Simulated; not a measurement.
# Worked example: the step energy

An elementary step of CH₃FOS, singlet (CH₂OS ([O][CH][SH]) + HF → CH₂OS ([OH][CH][S]) + HF; H–S, H–F broken or loosened, H–F, O–H formed or tightened). “Start” and “end” are the PBE0-D4/def2-TZVP structures reached by relaxing down either side of its saddle point, with the molecules still in contact.

Basis: def2-TZVPP and def2-QZVPP; cores frozen in the correlated methods.

Energies in eV:

| quantity | end | start |
| --- | --- | --- |
| Hartree–Fock, triple zeta (X = 3) | -16640.91757 | -16641.09098 |
| Hartree–Fock, quadruple zeta (X = 4) | -16641.48083 | -16641.66008 |
| MP2 correlation, X = 3 | -23.10084 | -22.94508 |
| MP2 correlation, X = 4 | -25.04444 | -24.87731 |
| CCSD(T) correlation, X = 3 | -24.61815 | -24.48610 |

(1) Work out the step energy at the basis limit: extrapolate Hartree–Fock as E(X) = E∞ + A exp(−7.88 √X) and the MP2 correlation as E(X) = E∞ + B X^−2.97 (the exponents that Neese and Valeev fitted for def2-TZVPP and QZVPP), then add CCSD(T) − MP2 in triple zeta.

No T1 diagnostic of these runs exceeds 0.019.

Answers

(1) Each step is linear, so take the differences first (end − start): Hartree–Fock 0.17341 (X = 3) and 0.17925 (X = 4); MP2 correlation -0.15576 and -0.16713; CCSD(T) correlation -0.13205.
Two points give E∞ = E(4) + w [E(4) − E(3)], with w = 1/(exp(7.88 (2 − √3)) − 1) = 0.1377 for Hartree–Fock and w = 1/((4/3)^2.97 − 1) = 0.7407 for the correlation.
Hartree–Fock: 0.17925 + 0.1377 × 0.00584 = 0.1801 eV.
MP2 correlation: -0.16713 + 0.7407 × (-0.01137) = -0.1756 eV.
CCSD(T) − MP2: -0.13205 − (-0.15576) = 0.0237 eV.
Sum: 0.1801 + (-0.1756) + 0.0237 = 0.0282 eV, or 0.65 kcal/mol. Plain CCSD(T) in triple zeta gives 0.0414 eV, so the larger basis shifts the result by -0.0132 eV.

Labels in which every atom is bracketed show which atoms are joined, not bond orders.

For scale, one of the runs: CCSD(T)/def2-TZVPP, 177 basis functions, launched by `dft run in.yaml --threads 2 --pin off --events-out ev --progress --plain --max-ram 4352MiB`. The run took 41 s on 2 CPU threads of an Arm Neoverse V2 (shared host), with 1.7 GiB of host memory at its peak.
